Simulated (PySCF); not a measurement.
Gas-phase reaction: CH₃COOH + CO → CO₂ + CH₃CHO (ethanal)

Energies from PySCF, thermal terms from the rigid-rotor harmonic-oscillator model, ideal gas at 1 bar. 'Table' is the NASA 1993 thermochemical table (part measured, part estimated). † marks an energy on the PBE0/def2-TZVP geometry and frequencies; other levels use their own. CCSD(T) freezes the core. 6-31G* has spherical d functions here. All species are closed-shell singlets. B3LYP is the form with VWN-RPA correlation. CCSD(T) isn't extrapolated to the basis-set limit; its ΔH°(298 K) is -21.7 kJ in def2-SVP and -15.0 kJ in def2-TZVPP. The harmonic model lacks anharmonicity and excited electronic states, which grow with temperature; levels with a mode under 35 cm⁻¹ are left out. Internal rotation in CH₃COOH, CH₃CHO (ethanal) is treated as a harmonic vibration of one conformer, which makes the entropy rough.

ΔH° and ΔS° at 298 K: table -17 kJ, -3 J/K; B3LYP/6-31G* -53 kJ, -9 J/K; BLYP/def2-TZVP† -55 kJ, -10 J/K; CCSD(T)/def2-TZVPP† -15 kJ, -10 J/K.

Task: With the heat capacities included, give log10 K at 800, 1000, 1200, 1800, 2000 K for each.

Result: 
```csv
T (K),table,B3LYP/6-31G*,BLYP/def2-TZVP†,CCSD(T)/def2-TZVPP†
800,0.9,2.9,3.0,0.4
1000,0.7,2.2,2.3,0.2
1200,0.5,1.7,1.8,0.0
1800,0.2,0.9,0.9,-0.2
2000,0.1,0.8,0.8,-0.3
```
Ten kJ in ΔG° is worth 0.65 decades in K at 800 K and 0.26 at 2000 K. Holding ΔH° and ΔS° at their 298 K values would give 0.3 (table), 0.9 (B3LYP/6-31G*), 0.9 (BLYP/def2-TZVP†) at 2000 K.
